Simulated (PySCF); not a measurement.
C2H3, SMILES [CH]=C (connectivity only; charge and spin as stated), charge +1, multiplicity 1. Atoms are numbered in the order given.

```xyz
5

C      0.0000     0.0000     0.6721
C      0.0000     0.0000    -0.5796
H      0.0000     0.0000     1.7533
H      0.0000    -0.9393    -1.1541
H      0.0000     0.9393    -1.1541
```
Charge +1, spin multiplicity 1.

The structure is a stationary point at B3LYP-D3(BJ)/def2-TZVP. The multiplicity is an assumed one; other spin states were not compared. The isomer is the one that the SMILES or the coordinates give; other isomers of the formula were not compared.

Method: B3LYP/def2-TZVPD (PySCF).

Mulliken values depend strongly on the basis, most of all with diffuse functions as here. ESP charges are fitted to the potential on shells at 1.4 to 2.0 van der Waals radii. Atomic charges (e):

| atom | ESP fit | meta-Löwdin | Mulliken | IAO |
|---|---|---|---|---|
| C1 | 0.38 | ? | 0.28 | 0.29 |
| C2 | -0.49 | ? | -0.43 | -0.22 |
| H3 | 0.29 | ? | 0.42 | 0.31 |
| H4 | 0.41 | ? | 0.36 | 0.32 |
| H5 | 0.41 | ? | 0.36 | 0.32 |

Question: What belongs in the gaps? (Estimate from the structure and the level; the computed values follow.)

Answer: 
- C1, meta-Löwdin: 0.32
- C2, meta-Löwdin: -0.15
- H3, meta-Löwdin: 0.27
- H4, meta-Löwdin: 0.28
- H5, meta-Löwdin: 0.28
